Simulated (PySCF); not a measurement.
Gas-phase reaction: 2 C4H6 (cyclic) + 5 Cl2 ⇌ 6 CH2Cl + C2Cl4

Energies from PySCF (xtb for GFN2), thermal terms from the rigid-rotor harmonic-oscillator model, ideal gas at 1 bar. † marks an energy on the PBE0/def2-TZVP geometry and frequencies; other levels use their own. CCSD(T) freezes the core. Open shells (unrestricted): CH2Cl (multiplicity 2); the rest are closed-shell singlets. GFN2 has no spin-polarisation term. B3LYP is the form with VWN-RPA correlation. CH2Cl: computed as isolated molecules; such fragments, hydroxides, amides, oligomers or adducts are transient or little studied in the gas. CCSD(T) isn't extrapolated to the basis-set limit; its ΔH°(298 K) is 282.3 kJ in def2-SVP and 308.9 kJ in def2-TZVPP. The harmonic model lacks anharmonicity and excited electronic states, which grow with temperature; levels with a mode under 35 cm⁻¹ are left out. Soft modes under 120 cm⁻¹ make the harmonic entropy rough for C2Cl4.

| level | ΔE electronic, kJ | ΔH°(298 K), kJ | ΔS°(298 K), J/K | ΔG°(1000 K), kJ |
|---|---|---|---|---|
| B3LYP/def2-TZVP† | 345 | 292 | 181 | 89 |
| BLYP/def2-TZVP† | 358 | 305 | 181 | 102 |
| CCSD(T)/def2-SVP† | 336 | 282 | 181 | 79 |
| CCSD(T)/def2-TZVPP† | 362 | 309 | 181 | 106 |
| GFN2-xTB | 895 | 834 | 216 | 593 |
| HF/def2-TZVP† | 64 | 11 | 181 | -192 |
| PBE/def2-SVP | 352 | 302 | 190 | 91 |
| PBE/def2-TZVP† | 365 | 312 | 181 | 109 |
| PBE0/def2-QZVP† | 338 | 285 | 181 | 82 |
| ωB97M-V/def2-TZVP† | 394 | 341 | 181 | 138 |
ΔH° is lowest at HF/def2-TZVP† and highest at GFN2-xTB. No reference value is set beside these.
